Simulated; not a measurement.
Final energies of AlCl in kcal/mol relative to the state "singlet", each level at its own relaxed geometry (unnamed code in def2-TZVP; correlated levels with the program's default frozen cores; open shells unrestricted; singlets unrestricted at PBE, unrestricted at r2SCAN, unrestricted at B3LYP (VWN5), unrestricted at PBE0, unrestricted at CCSD(T)). Multiplicity 5 is not shown (unconverged, doubtful, dissociated or too high). A few starts can't show that the lowest structure is among them.

The multiplicity alone is fixed; the levels may sit in different spatial states of the open shells.

CCSD(T) started from a stationary point reached with PBE0/def2-TZVP, and so inherits that basin.

The structure taken as zero, at frozen-core CCSD(T)/def2-TZVP:

```xyz
2

Al    -0.6659    -0.5773    -0.6128
Cl     0.6659     0.5773     0.6128
```
Charge 0, spin multiplicity 1.

```tsv
state	ends at CCSD(T) as	PBE	r2SCAN	B3LYP (VWN5)	PBE0	CCSD(T)
singlet	bonds of the start (C∞v)	0.0	0.0	0.0	0.0	0.0
triplet	bonds of the start (C∞v)	66.1	60.2	70.1	64.5	68.3
```
